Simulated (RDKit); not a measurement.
# C3H3FS (SMILES FC1C=C1S) at 3 levels

We compute a comparison of 3 runs (MMFF94, UFF, extended Hückel) of C3H3FS. 

The calculation is run with RDKit 2026.09.1.

1 further run of the same task is left out (set aside as unsound or not needed).

## (1) The molecule

C3H3FS: 8 atoms, total charge 0, spin state singlet. SMILES: `FC1C=C1S`. Geometry: relaxed at GFN2-xTB. This is one conformer, not always the lowest.

Bond lengths: F1–C2 1.384 Å, C2–C3 1.481 Å, C2–C4 1.481 Å, C3–C4 1.315 Å, C4–S5 1.712 Å, C2–H6 1.085 Å, C3–H7 1.060 Å, S5–H8 1.336 Å. Some angles: F1–C2–C3 119.1°, F1–C2–C4 118.1°, C3–C2–C4 52.7°, C2–C3–C4 63.6°, C2–C4–C3 63.7°, C2–C4–S5 145.5°, C3–C4–S5 150.8°, F1–C2–H6 108.1°, C3–C2–H6 125.2°, C4–C2–H6 124.5°.

## (2) A single-point energy at MMFF94 (run 1)

mol.sdf

```

     RDKit          3D

  8  8  0  0  0  0  0  0  0  0999 V2000
   -0.5796    0.7887    1.6707 F   0  0  0  0  0  0  0  0  0  0  0  0
    0.0889    0.7729    0.4593 C   0  0  1  0  0  0  0  0  0  0  0  0
    1.1798   -0.2078    0.2522 C   0  0  0  0  0  0  0  0  0  0  0  0
    0.0393   -0.4679   -0.3479 C   0  0  0  0  0  0  0  0  0  0  0  0
   -0.9342   -1.4701   -1.3368 S   0  0  0  0  0  0  0  0  0  0  0  0
    0.0640    1.7760    0.0473 H   0  0  0  0  0  0  0  0  0  0  0  0
    2.1701   -0.4842    0.5108 H   0  0  0  0  0  0  0  0  0  0  0  0
   -2.0284   -0.7077   -1.2556 H   0  0  0  0  0  0  0  0  0  0  0  0
  2  1  1  0
  3  2  1  0
  4  3  2  0
  4  2  1  0
  5  4  1  0
  2  6  1  6
  7  3  1  0
  8  5  1  0
M  END
$$$$
```

job.py

```python
# MMFF94 energy with RDKit
import json
import numpy as np
from rdkit import Chem
from rdkit.Chem import AllChem

molecule = Chem.MolFromMolFile("mol.sdf", removeHs=False)
symbols = [a.GetSymbol() for a in molecule.GetAtoms()]
start = molecule.GetConformer().GetPositions().copy()

props = AllChem.MMFFGetMoleculeProperties(molecule, mmffVariant="MMFF94")
ff = AllChem.MMFFGetMoleculeForceField(molecule, props)
e = ff.CalcEnergy()
g = np.array(ff.CalcGrad()).reshape(-1, 3)
print(f"MMFF94 energy {e:.5f} kcal/mol, gradient norm {np.linalg.norm(g):.4f} kcal/mol/angstrom")
print("atom  type  charge   gradient")
for i, a in enumerate(symbols):
    print(f"{a:<2}{i + 1:<3} {props.GetMMFFAtomType(i):4d} {props.GetMMFFPartialCharge(i):8.4f}  " + " ".join(f"{c:9.4f}" for c in g[i]))
names = ["Bond", "Angle", "StretchBend", "Oop", "Torsion", "VdW", "Ele"]
terms = []
for name in names:
    for other in names:
        getattr(props, f"SetMMFF{other}Term")(other == name)
    terms.append(AllChem.MMFFGetMoleculeForceField(molecule, props).CalcEnergy())
    print(f"{name:<12} {terms[-1]:11.5f} kcal/mol")
json.dump(dict(symbols=symbols, start=start.tolist(), energy=e, gradient=g.tolist(), charges_other=[props.GetMMFFPartialCharge(i) for i in range(len(symbols))], atom_types=[str(props.GetMMFFAtomType(i)) for i in range(len(symbols))], energy_term_names=names, energy_terms=terms), open("results.json", "w"))
```

Command:

```
$ python job.py
```

What it wrote:

```text
MMFF94 energy 42.28322 kcal/mol, gradient norm 100.5815 kcal/mol/angstrom
atom  type  charge   gradient
F 1     11  -0.2317    -2.5779    9.7197   -1.7276
C 2     22   0.2117    -3.2174   40.9146   13.8537
C 3      2  -0.1900    51.4261   -7.5454    5.6453
C 4      2   0.0610    -0.1474  -16.2146    2.8447
S 5     15  -0.2810   -38.3863  -38.7175  -40.5106
H 6      5   0.1000   -10.7364   12.3842   14.3669
H 7      5   0.1500    -0.9670   -1.6886    3.6223
H 8     71   0.1800     4.6063    1.1476    1.9054
Bond             1.21468 kcal/mol
Angle           42.19568 kcal/mol
StretchBend      0.34115 kcal/mol
Oop              0.01893 kcal/mol
Torsion          0.15259 kcal/mol
VdW             -0.26777 kcal/mol
Ele             -1.37203 kcal/mol
```

Run time: 0.14 s. Hardware: 1 thread of Intel Xeon 6975P-C (Granite Rapids), shared host.

## (3) The energy at UFF (run 2)

mol.xyz

```xyz
8

F     -0.579640     0.788730     1.670710
C      0.088930     0.772870     0.459260
C      1.179850    -0.207760     0.252160
C      0.039310    -0.467870    -0.347880
S     -0.934240    -1.470100    -1.336770
H      0.064030     1.776040     0.047310
H      2.170120    -0.484170     0.510800
H     -2.028360    -0.707740    -1.255600
```

job.py

```python
import json
import numpy as np
from rdkit import Chem
from rdkit.Chem import AllChem
from rdkit.Chem import rdDetermineBonds

m = Chem.MolFromXYZFile("mol.xyz")
rdDetermineBonds.DetermineBonds(m, charge=0)
print("perceived SMILES:", Chem.MolToSmiles(Chem.RemoveHs(m)))
symbols = [a.GetSymbol() for a in m.GetAtoms()]
start = m.GetConformer().GetPositions().copy()

ff = AllChem.UFFGetMoleculeForceField(m)
e = ff.CalcEnergy()
g = np.array(ff.CalcGrad()).reshape(-1, 3)
print(f"UFF energy {e:.5f} kcal/mol, gradient norm {np.linalg.norm(g):.4f} kcal/mol/angstrom")
json.dump(dict(symbols=symbols, start=start.tolist(), energy=e, gradient=g.tolist()), open("results.json", "w"))
```

Command:

```
$ python job.py
```

What it wrote:

```text
perceived SMILES: F[C@H]1C=C1S
UFF energy 144.70822 kcal/mol, gradient norm 342.5769 kcal/mol/angstrom
```

Run time: 0.12 s. Hardware: 1 thread of Intel Xeon 6975P-C (Granite Rapids), shared host.

## (4) The charge distribution at extended Hückel (run 3)

mol.xyz is that of step 3.

run.py

```python
import json
import numpy as np
from rdkit import Chem
from rdkit.Chem import AllChem
from rdkit.Chem import rdDetermineBonds
from rdkit.Chem import rdEHTTools

molecule = Chem.MolFromXYZFile("mol.xyz")
symbols = [a.GetSymbol() for a in molecule.GetAtoms()]
start = molecule.GetConformer().GetPositions().copy()

ok, res = rdEHTTools.RunMol(molecule, keepOverlapAndHamiltonianMatrices=True)
if not ok:
    raise RuntimeError("the extended Hueckel run failed")
eps = np.array(res.GetOrbitalEnergies())
nel = res.numElectrons
homo = (nel + 1) // 2 - 1
print(f"{res.numOrbitals} orbitals, {nel} valence electrons, sum of one-electron energies {res.totalEnergy:.4f} eV")
for i in range(max(0, homo - 8), min(len(eps), homo + 6)):
    print(f"{i + 1:4d} {eps[i]:10.4f} eV", "(HOMO)" if i == homo else "(LUMO)" if i == homo + 1 else "")
q = np.array(res.GetAtomicCharges())
print("Mulliken charges:", " ".join(f"{a}{i + 1}={c:+.3f}" for i, (a, c) in enumerate(zip(symbols, q))))
op = res.GetReducedOverlapPopulationMatrix()
pairs = [(k, i, op[i * (i + 1) // 2 + k]) for i in range(len(symbols)) for k in range(i) if abs(op[i * (i + 1) // 2 + k]) > 0.1]
print("reduced overlap populations above 0.1")
for k, i, p in pairs:
    print(f"  {symbols[k]}{k + 1}-{symbols[i]}{i + 1} {p:7.3f}")
json.dump(dict(symbols=symbols, start=start.tolist(), energy=res.totalEnergy * 23.060548, homo=eps[homo], lumo=eps[homo + 1] if homo + 1 < len(eps) else None, orbital_energies=eps.round(4).tolist(), charges_mulliken=q.tolist(), bond_orders=[[k + 1, i + 1, round(p, 4)] for k, i, p in pairs], nel=nel), open("results.json", "w"))
```

Command:

```
$ python run.py
```

What it wrote:

```text
23 orbitals, 28 valence electrons, sum of one-electron energies -526.7709 eV
   6   -18.3359 eV
   7   -18.0922 eV
   8   -17.3553 eV
   9   -15.0874 eV
  10   -13.7554 eV
  11   -13.4647 eV
  12   -13.1296 eV
  13   -11.9300 eV
  14   -10.9527 eV (HOMO)
  15    -7.1948 eV (LUMO)
  16    -2.2492 eV
  17     1.8882 eV
  18     7.8273 eV
  19    10.6186 eV
Mulliken charges: F1=-0.604 C2=+0.584 C3=-0.401 C4=-0.052 S5=+0.436 H6=+0.002 H7=+0.076 H8=-0.043
reduced overlap populations above 0.1
  F1-C2   0.444
  C2-C3   0.653
  C2-C4   0.649
  C3-C4   1.152
  C4-S5   0.885
  C2-H6   0.804
  C3-H7   0.789
  S5-H8   0.724
```

Run time: 0.12 s. Hardware: 1 thread of Intel Xeon 6975P-C (Granite Rapids), shared host.

Atomic charges (e):

| atom | Mulliken |
| --- | --- |
| F1 | -0.604 |
| C2 | +0.584 |
| C3 | -0.401 |
| C4 | -0.052 |
| S5 | +0.436 |
| H6 | +0.002 |
| H7 | +0.076 |
| H8 | -0.043 |

## (5) The series

| run | level | task | energy (Eh) | largest force (eV/Å) | wall time |
| --- | --- | --- | --- | --- | --- |
| 1 | MMFF94 | energy | 0.067383 | 2.945 | 0.14 s |
| 2 | UFF | energy | 0.230607 | 9.537 | 0.12 s |
| 3 | extended Hückel | properties | -19.358472 | – | 0.12 s |

## (6) Results

```
                      quantity         value
run 3: sum of orbital energies  -19.35847 Eh
            run 3: HOMO energy     -10.95 eV
            run 3: LUMO energy      -7.19 eV
          run 3: HOMO–LUMO gap       3.76 eV
```

Force-field and semi-empirical energies have zeros of their own, so their totals don't compare. All runs together took 0.38 s, the longest 0.14 s.
